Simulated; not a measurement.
**Smallest direct gap on the k points sampled of 1T (CdI2-type) HfSe₂ at several levels of theory**

No measured value is used here.

| level (code) | value (eV) | cell (Å³/atom) |
|---|---|---|
| LDA+SOC | 1.06 | 24.98 |
| BLYP | 1.41 | 24.98 |
| PBE+SOC | 1.23 | 28.82 |
| r²SCAN+SOC | (withheld) | 24.98 |
| B3LYP (VWN-RPA form) | 2.57 | 24.98 |
| dielectric-dependent PBE hybrid | 1.92 | 24.98 |
| HSE06+SOC | (withheld) | 24.98 |
| PBE0 | (withheld) | 24.98 |
| Hartree–Fock | 8.16 | 24.98 |

### Question
What belongs in the gaps?

### Answer

- r²SCAN+SOC, value (eV): 1.52
- HSE06+SOC, value (eV): 1.97
- PBE0, value (eV): 2.89

At these levels the smallest gap is indirect and lower: LDA+SOC 0.16, BLYP 0.50, PBE+SOC 0.38, r²SCAN+SOC 0.62, B3LYP (VWN-RPA form) 1.56, dielectric-dependent PBE hybrid 0.89, HSE06+SOC 0.94, PBE0 1.77, Hartree–Fock 6.72 eV. Computed values are for a static lattice. Levels without +SOC have no spin–orbit coupling; where heavier elements are present it shifts gaps, mostly down, and can invert bands.  PBE+SOC: for a layered or molecular solid the relaxed cell lies over 5 % above the published volume, where the minimum can be shallow. PBE+SOC: the cell comes from a level without a dispersion term, which matters for the spacing of layers, chains or molecules. All values but that of PBE+SOC are at the same published cell, not relaxed at the level itself; PBE+SOC is at the level's own relaxed cell. Cutoffs and k meshes differ between the levels. The program's density-functional and Hartree–Fock values are scalar-relativistic unless marked +SOC, with PAW data made under PBE.
